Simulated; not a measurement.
# Lattice constants (Å) in related cells

A. Si (diamond, Fd-3m)
B. GaP (zinc blende, F-43m)
C. ZnS (zinc blende, F-43m)
D. CuCl (zinc blende, F-43m)
E. CaF2 (fluorite, Fm-3m)

Plane-wave PAW calculations with the program, its PAW set soft_1. Each column's cells are at rest at that level. Cells are local rest points, mostly with their start's symmetry. The d electrons get no Hubbard U. Distinct lengths of the conventional cell; for sheets those of the run's cell.

```json
[
 {"cell": "A", "PBE": "5.470"},
 {"cell": "B", "PBE": "5.506"},
 {"cell": "C", "PBE": "5.443"},
 {"cell": "D", "PBE": "5.421"},
 {"cell": "E", "PBE": "5.511"}
]
```

With PBE the first length is lowest for D and highest for E.
